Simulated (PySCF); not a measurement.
PySCF job for CH3Cl, SMILES CCl, HF/def2-TZVPD. The structure is a stationary point at ωB97X-D3(BJ)/def2-TZVP.

```python
import numpy as np
from pyscf import gto, scf, dft, lo
from pyscf.data import radii
from pyscf.prop.polarizability import rks as pol

mol = gto.M(
    atom='''
    C     0.00000000   -0.00000000   -1.12201564
    Cl   -0.00000000    0.00000000    0.65521524
    H     0.89277947    0.51544647   -1.46885506
    H    -0.00000000   -1.03089294   -1.46885506
    H    -0.89277948    0.51544648   -1.46885507
    ''',
    basis='def2-TZVPD',
    charge=0,
    spin=0,
    symmetry=True,
    max_memory=1600,
    verbose=4,
)
mf = scf.RHF(mol).density_fit(auxbasis='def2-universal-jkfit')
mf.conv_tol = 1e-10
mf.max_cycle = 100
mf.kernel()
mf.analyze()

dm = mf.make_rdm1()
dma, dmb = (dm[0], dm[1]) if dm.ndim == 3 else (dm / 2, dm / 2)
S, Zs, sl = mol.intor('int1e_ovlp'), mol.atom_charges(), mol.aoslice_by_atom()[:, 2:]
def atom_sum(d, blocks=sl):
    return np.array([d[p0:p1].sum() for p0, p1 in blocks])
pop = {'Mulliken': (atom_sum(np.diag(dma @ S)), atom_sum(np.diag(dmb @ S)))}
for name, c in (('lowdin', lo.orth_ao(mol, 'lowdin', pre_orth_ao=None)), ('meta_lowdin', lo.orth_ao(mol, 'meta_lowdin'))):
    c = S @ c
    pop[name] = (atom_sum(np.diag(c.T @ dma @ c)), atom_sum(np.diag(c.T @ dmb @ c)))
orbo = mf.mo_coeff[:, mf.mo_occ > 0]
c = S @ lo.vec_lowdin(lo.iao.iao(mol, orbo), S)
ref = lo.iao.reference_mol(mol).aoslice_by_atom()[:, 2:]
pop['IAO'] = (atom_sum(np.diag(c.T @ dma @ c), ref), atom_sum(np.diag(c.T @ dmb @ c), ref))
for name, (a, b) in pop.items():
    print(name, 'charges', (Zs - a - b).round(4), 'spin', (a - b).round(4))
PS, RS = (dma + dmb) @ S, (dma - dmb) @ S
mayer = np.array([[(PS[a:b, c:d] * PS[c:d, a:b].T + RS[a:b, c:d] * RS[c:d, a:b].T).sum() for c, d in sl] for a, b in sl])
c = S @ lo.orth_ao(mol, 'lowdin', pre_orth_ao=None)
wa, wb = c.T @ dma @ c, c.T @ dmb @ c
wiberg = np.array([[2 * (wa[a:b, e:f]**2 + wb[a:b, e:f]**2).sum() for e, f in sl] for a, b in sl])
for i in range(mol.natm):
    for j in range(i):
        if max(mayer[i, j], wiberg[i, j]) > 0.1:
            print(f'bond order {mol.atom_symbol(j)}{j + 1}-{mol.atom_symbol(i)}{i + 1}: Mayer {mayer[i, j]:.3f}, Wiberg (Lowdin) {wiberg[i, j]:.3f}')
# multipoles about the centre of nuclear charge
Zn = np.array([gto.charge(mol.atom_pure_symbol(i)) for i in range(mol.natm)])
O = Zn @ mol.atom_coords() / Zn.sum()
R = mol.atom_coords() - O
with mol.with_common_orig(O):
    r, rr = mol.intor('int1e_r'), mol.intor('int1e_rr').reshape(3, 3, mol.nao, mol.nao)
dip = (Zs @ R - np.einsum('xij,ij->x', r, dma + dmb)) * 2.541746473
q2 = np.einsum('a,ax,ay->xy', Zs, R, R) - np.einsum('xyij,ij->xy', rr, dma + dmb)
quad = (1.5 * q2 - 0.5 * np.trace(q2) * np.eye(3)) * 1.3450342
print('dipole / D', dip.round(4), 'traceless quadrupole (Buckingham) / D A', quad.round(4))
# charges fitted to the electrostatic potential on shells of 1.4 to 2.0 van der Waals radii
rv = radii.VDW[Zn]
leb = dft.LebedevGrid.MakeAngularGrid(50)[:, :3]
pts = np.vstack([p for s in (1.4, 1.6, 1.8, 2.0) for i in range(mol.natm) for p in [mol.atom_coord(i) + s * rv[i] * leb]
                 for p in [p[(np.linalg.norm(p[:, None] - mol.atom_coords(), axis=2) >= s * rv - 1e-6).all(1)]]])
A = 1 / np.linalg.norm(pts[:, None] - mol.atom_coords(), axis=2)
V = A @ Zs - np.hstack([np.einsum('gij,ij->g', mol.intor('int1e_grids', grids=p), dma + dmb) for p in np.array_split(pts, 40)])
n = mol.natm
esp = np.linalg.solve(np.block([[A.T @ A, np.ones((n, 1))], [np.ones((1, n)), np.zeros((1, 1))]]), np.r_[A.T @ V, mol.charge])[:n]
print('ESP charges', esp.round(4))
p = pol.Polarizability(mf)
p.max_cycle_cphf = 60
try:
    alpha = p.polarizability()
except RuntimeError as err:
    print('polarisability failed:', err)
```

Program output:

```
[...]
HOMO (A") = -0.435459865830953  LUMO (A') = 0.0712483535571647  gap/eV = 13.78823
cycle= 8 E= -499.140665692934  delta_E= -1.96e-08  |g|= 2.91e-05  |ddm|= 0.000432
HOMO (A") = -0.435459816033708  LUMO (A') = 0.071248997555746  gap/eV = 13.78825
cycle= 9 E= -499.140665693515  delta_E= -5.81e-10  |g|= 4.21e-06  |ddm|= 8.44e-05
HOMO (A") = -0.435459823365891  LUMO (A') = 0.0712493179700432  gap/eV = 13.78826
cycle= 10 E= -499.140665693528  delta_E= -1.31e-11  |g|= 5.06e-07  |ddm|= 1.25e-05
HOMO (A") = -0.435459913514061  LUMO (A') = 0.0712493360981653  gap/eV = 13.78826
Extra cycle  E= -499.140665693527  delta_E= 3.41e-13  |g|= 1.81e-07  |ddm|= 2.01e-06
converged SCF energy = -499.140665693527
**** SCF Summaries ****
Total Energy =                        -499.140665693527467
Nuclear Repulsion Energy =              51.448032424088886
One-electron Energy =                 -790.354040046524347
Two-electron Energy =                  239.765341928908015
Two-electron Coulomb Energy =          273.575900055092859
DFT Exchange-Correlation Energy =      -33.810558126184844
HOMO-LUMO gap [eV] =                    13.788260991102815
Wave-function symmetry = A'
occupancy for each irrep:     A'   A"
                              10    3
**** MO energy ****
MO #1 (A' #1), energy= -104.82323822778 occ= 2
MO #2 (A' #2), energy= -11.2893639007463 occ= 2
MO #3 (A' #3), energy= -10.5510991909701 occ= 2
MO #4 (A' #4), energy= -8.01812686063213 occ= 2
MO #5 (A' #5), energy= -8.01657209473158 occ= 2
MO #6 (A" #1), energy= -8.01657209473109 occ= 2
MO #7 (A' #6), energy= -1.12915342175904 occ= 2
MO #8 (A' #7), energy= -0.913966086594691 occ= 2
MO #9 (A' #8), energy= -0.617580897706571 occ= 2
MO #10 (A" #2), energy= -0.617580895308603 occ= 2
MO #11 (A' #9), energy= -0.547504930384939 occ= 2
MO #12 (A' #10), energy= -0.435459913841804 occ= 2
MO #13 (A" #3), energy= -0.435459913514061 occ= 2
MO #14 (A' #11), energy= 0.0712493360981653 occ= 0
MO #15 (A' #12), energy= 0.0787797600148483 occ= 0
MO #16 (A' #13), energy= 0.0943894403671323 occ= 0
MO #17 (A" #4), energy= 0.0943894404346324 occ= 0
MO #18 (A' #14), energy= 0.14622236297074 occ= 0
MO #19 (A" #5), energy= 0.171985554490194 occ= 0
MO #20 (A' #15), energy= 0.17198555459278 occ= 0
MO #21 (A' #16), energy= 0.204058270196164 occ= 0
MO #22 (A" #6), energy= 0.204058270633091 occ= 0
MO #23 (A' #17), energy= 0.224887317902304 occ= 0
MO #24 (A' #18), energy= 0.262268967252595 occ= 0
MO #25 (A' #19), energy= 0.285723896286854 occ= 0
MO #26 (A" #7), energy= 0.285723896286882 occ= 0
MO #27 (A' #20), energy= 0.324251734941784 occ= 0
MO #28 (A' #21), energy= 0.328958752774167 occ= 0
MO #29 (A" #8), energy= 0.328958752858579 occ= 0
MO #30 (A' #22), energy= 0.349013640164393 occ= 0
MO #31 (A" #9), energy= 0.360887722189465 occ= 0
MO #32 (A' #23), energy= 0.360887722683526 occ= 0
MO #33 (A" #10), energy= 0.368183813516335 occ= 0
MO #34 (A' #24), energy= 0.406937286687058 occ= 0
MO #35 (A" #11), energy= 0.417474418830631 occ= 0
MO #36 (A' #25), energy= 0.417474419629607 occ= 0
MO #37 (A' #26), energy= 0.440916077539819 occ= 0
MO #38 (A' #27), energy= 0.453403320241819 occ= 0
MO #39 (A" #12), energy= 0.453403319992264 occ= 0
MO #40 (A' #28), energy= 0.492138559128335 occ= 0
MO #41 (A" #13), energy= 0.492138559493007 occ= 0
MO #42 (A' #29), energy= 0.556388625617622 occ= 0
MO #43 (A' #30), energy= 0.596454748634077 occ= 0
MO #44 (A" #14), energy= 0.596454748682138 occ= 0
MO #45 (A' #31), energy= 0.680324498087078 occ= 0
MO #46 (A' #32), energy= 0.764511345354133 occ= 0
MO #47 (A" #15), energy= 0.764511345438857 occ= 0
MO #48 (A" #16), energy= 0.818989906275872 occ= 0
MO #49 (A' #33), energy= 0.81898990661172 occ= 0
MO #50 (A' #34), energy= 0.824650667317957 occ= 0
MO #51 (A" #17), energy= 0.862438337450149 occ= 0
MO #52 (A' #35), energy= 0.862438339168646 occ= 0
MO #53 (A' #36), energy= 0.863526044466162 occ= 0
MO #54 (A" #18), energy= 0.948865967716392 occ= 0
MO #55 (A' #37), energy= 0.948865970448225 occ= 0
MO #56 (A' #38), energy= 1.01104105489961 occ= 0
MO #57 (A" #19), energy= 1.11977548640276 occ= 0
MO #58 (A' #39), energy= 1.11977548691895 occ= 0
MO #59 (A' #40), energy= 1.24109419214872 occ= 0
MO #60 (A" #20), energy= 1.2410941927151 occ= 0
MO #61 (A' #41), energy= 1.32326639880883 occ= 0
MO #62 (A' #42), energy= 1.54922312088675 occ= 0
MO #63 (A" #21), energy= 1.84775689167361 occ= 0
MO #64 (A' #43), energy= 1.95231184783495 occ= 0
MO #65 (A' #44), energy= 1.95839382695171 occ= 0
MO #66 (A" #22), energy= 1.95839382726797 occ= 0
MO #67 (A' #45), energy= 2.07545906241497 occ= 0
MO #68 (A' #46), energy= 2.08229201535091 occ= 0
MO #69 (A" #23), energy= 2.08229201469125 occ= 0
MO #70 (A' #47), energy= 2.24018164097466 occ= 0
MO #71 (A' #48), energy= 2.2921074842307 occ= 0
MO #72 (A" #24), energy= 2.29210748412799 occ= 0
MO #73 (A' #49), energy= 2.32735677735364 occ= 0
MO #74 (A" #25), energy= 2.32735677695331 occ= 0
MO #75 (A' #50), energy= 2.35873651132652 occ= 0
MO #76 (A" #26), energy= 2.35873651075352 occ= 0
MO #77 (A' #51), energy= 2.37007229013314 occ= 0
MO #78 (A" #27), energy= 2.42588298386326 occ= 0
MO #79 (A' #52), energy= 2.43933543716533 occ= 0
MO #80 (A' #53), energy= 2.61223878991995 occ= 0
MO #81 (A" #28), energy= 2.61223878974221 occ= 0
MO #82 (A' #54), energy= 2.64327588800716 occ= 0
MO #83 (A" #29), energy= 2.71730844878941 occ= 0
MO #84 (A' #55), energy= 2.71730845473764 occ= 0
MO #85 (A' #56), energy= 2.73345246210973 occ= 0
MO #86 (A" #30), energy= 2.77446752214707 occ= 0
MO #87 (A' #57), energy= 2.77446752331117 occ= 0
MO #88 (A" #31), energy= 2.93747775778607 occ= 0
MO #89 (A' #58), energy= 2.93747776180069 occ= 0
MO #90 (A' #59), energy= 3.11310794824836 occ= 0
MO #91 (A" #32), energy= 3.12987231961901 occ= 0
MO #92 (A' #60), energy= 3.12987232389952 occ= 0
MO #93 (A' #61), energy= 3.45297885219269 occ= 0
MO #94 (A' #62), energy= 3.45793680137316 occ= 0
MO #95 (A" #33), energy= 3.45793680053616 occ= 0
MO #96 (A" #34), energy= 3.686195975567 occ= 0
MO #97 (A' #63), energy= 3.75346350413842 occ= 0
MO #98 (A" #35), energy= 3.75346350416358 occ= 0
MO #99 (A' #64), energy= 3.94140986687967 occ= 0
MO #100 (A' #65), energy= 3.99841350775529 occ= 0
MO #101 (A" #36), energy= 3.99841350866036 occ= 0
MO #102 (A' #66), energy= 4.52201871444523 occ= 0
MO #103 (A' #67), energy= 4.65918321404281 occ= 0
MO #104 (A" #37), energy= 4.65918321695072 occ= 0
MO #105 (A' #68), energy= 4.91317642368753 occ= 0
MO #106 (A" #38), energy= 11.700313626238 occ= 0
MO #107 (A' #69), energy= 11.70031362746 occ= 0
MO #108 (A' #70), energy= 12.0813119263208 occ= 0
MO #109 (A' #71), energy= 23.2687351458788 occ= 0
MO #110 (A' #72), energy= 26.5510753250252 occ= 0
 ** Mulliken pop on meta-lowdin orthogonal AOs  **
 ** Mulliken pop  **
pop of  0 C 1s            1.99999
pop of  0 C 2s            1.05942
pop of  0 C 3s            0.00318
pop of  0 C 4s            0.00248
pop of  0 C 5s            0.00002
pop of  0 C 6s            0.00019
pop of  0 C 2px           1.14760
pop of  0 C 2py           1.14760
pop of  0 C 2pz           0.84195
pop of  0 C 3px           0.00223
pop of  0 C 3py           0.00223
pop of  0 C 3pz           0.00172
pop of  0 C 4px           0.00061
pop of  0 C 4py           0.00061
pop of  0 C 4pz           0.00109
pop of  0 C 3dxy          0.00205
pop of  0 C 3dyz          0.00200
pop of  0 C 3dz^2         0.00497
pop of  0 C 3dxz          0.00200
pop of  0 C 3dx2-y2       0.00205
pop of  0 C 4dxy          0.00033
pop of  0 C 4dyz          0.00008
pop of  0 C 4dz^2         0.00021
pop of  0 C 4dxz          0.00008
pop of  0 C 4dx2-y2       0.00033
pop of  0 C 5dxy          0.00016
pop of  0 C 5dyz          0.00004
pop of  0 C 5dz^2         0.00029
pop of  0 C 5dxz          0.00004
pop of  0 C 5dx2-y2       0.00016
pop of  0 C 4f-3          0.00132
pop of  0 C 4f-2          0.00003
pop of  0 C 4f-1          0.00004
pop of  0 C 4f+0          0.00180
pop of  0 C 4f+1          0.00004
pop of  0 C 4f+2          0.00003
pop of  0 C 4f+3          0.00000
pop of  1 Cl 1s           2.00000
pop of  1 Cl 2s           1.99994
pop of  1 Cl 3s           1.86871
pop of  1 Cl 4s           0.00245
pop of  1 Cl 5s           0.00022
pop of  1 Cl 6s           0.00012
pop of  1 Cl 2px          2.00000
pop of  1 Cl 2py          2.00000
pop of  1 Cl 2pz          1.99998
pop of  1 Cl 3px          1.98350
pop of  1 Cl 3py          1.98350
pop of  1 Cl 3pz          1.27120
pop of  1 Cl 4px          0.00282
pop of  1 Cl 4py          0.00282
pop of  1 Cl 4pz          0.00339
pop of  1 Cl 5px          0.00033
pop of  1 Cl 5py          0.00033
pop of  1 Cl 5pz          0.00004
pop of  1 Cl 6px          0.00009
pop of  1 Cl 6py          0.00009
pop of  1 Cl 6pz          0.00030
pop of  1 Cl 7px          0.00006
pop of  1 Cl 7py          0.00006
pop of  1 Cl 7pz          0.00016
pop of  1 Cl 3dxy         0.00004
pop of  1 Cl 3dyz         0.00102
pop of  1 Cl 3dz^2        0.01370
pop of  1 Cl 3dxz         0.00102
pop of  1 Cl 3dx2-y2      0.00004
pop of  1 Cl 4dxy         0.00001
pop of  1 Cl 4dyz         0.00039
pop of  1 Cl 4dz^2        0.00003
pop of  1 Cl 4dxz         0.00039
pop of  1 Cl 4dx2-y2      0.00001
pop of  1 Cl 5dxy         0.00000
pop of  1 Cl 5dyz         0.00015
pop of  1 Cl 5dz^2        0.00024
pop of  1 Cl 5dxz         0.00015
pop of  1 Cl 5dx2-y2      0.00000
pop of  1 Cl 4f-3         0.00000
pop of  1 Cl 4f-2         0.00001
pop of  1 Cl 4f-1         0.00017
pop of  1 Cl 4f+0         0.00063
pop of  1 Cl 4f+1         0.00017
pop of  1 Cl 4f+2         0.00001
pop of  1 Cl 4f+3         0.00000
pop of  2 H 1s            0.86609
pop of  2 H 2s            0.00511
pop of  2 H 3s            0.00226
pop of  2 H 2px           0.00135
pop of  2 H 2py           0.00067
pop of  2 H 2pz           0.00052
pop of  2 H 3px           0.00040
pop of  2 H 3py           0.00064
pop of  2 H 3pz           0.00056
pop of  3 H 1s            0.86609
pop of  3 H 2s            0.00511
pop of  3 H 3s            0.00226
pop of  3 H 2px           0.00033
pop of  3 H 2py           0.00169
pop of  3 H 2pz           0.00052
pop of  3 H 3px           0.00077
pop of  3 H 3py           0.00028
pop of  3 H 3pz           0.00056
pop of  4 H 1s            0.86609
pop of  4 H 2s            0.00511
pop of  4 H 3s            0.00226
pop of  4 H 2px           0.00135
pop of  4 H 2py           0.00067
pop of  4 H 2pz           0.00052
pop of  4 H 3px           0.00040
pop of  4 H 3py           0.00064
pop of  4 H 3pz           0.00056
 [note: PySCF takes these on meta-Lowdin orbitals]
 ** Mulliken atomic charges  **
charge of    0C =     -0.22895
charge of    1Cl =     -0.13825
charge of    2H =      0.12240
charge of    3H =      0.12240
charge of    4H =      0.12240
Dipole moment(X, Y, Z, Debye): -0.00000,  0.00000, -2.09437
Mulliken charges [-0.0685 -0.2928  0.1204  0.1204  0.1204] spin [0. 0. 0. 0. 0.]
lowdin charges [-0.4941  0.4266  0.0225  0.0225  0.0225] spin [0. 0. 0. 0. 0.]
meta_lowdin charges [-0.2289 -0.1383  0.1224  0.1224  0.1224] spin [0. 0. 0. 0. 0.]
IAO charges [-0.3368 -0.1264  0.1544  0.1544  0.1544] spin [0. 0. 0. 0. 0.]
bond order C1-Cl2: Mayer 0.629, Wiberg (Lowdin) 2.146
bond order C1-H3: Mayer 0.999, Wiberg (Lowdin) 0.955
bond order Cl2-H3: Mayer 0.066, Wiberg (Lowdin) 0.180
bond order C1-H4: Mayer 0.999, Wiberg (Lowdin) 0.955
bond order Cl2-H4: Mayer 0.066, Wiberg (Lowdin) 0.180
bond order H3-H4: Mayer 0.009, Wiberg (Lowdin) 0.117
bond order C1-H5: Mayer 0.999, Wiberg (Lowdin) 0.955
bond order Cl2-H5: Mayer 0.066, Wiberg (Lowdin) 0.180
bond order H3-H5: Mayer 0.009, Wiberg (Lowdin) 0.117
bond order H4-H5: Mayer 0.009, Wiberg (Lowdin) 0.117
dipole / D [-0.      0.     -2.0944] traceless quadrupole (Buckingham) / D A [[-0.8767 -0.      0.    ]
 [-0.     -0.8767 -0.    ]
 [ 0.     -0.      1.7534]]
ESP charges [-0.4007 -0.1484  0.1831  0.183   0.1831]
Isotropic polarizability 28.3691691289
Polarizability anisotropy 9.70633295896
```

The calculation finished and met its thresholds.

Cost: around 2.6 core-seconds (rough).
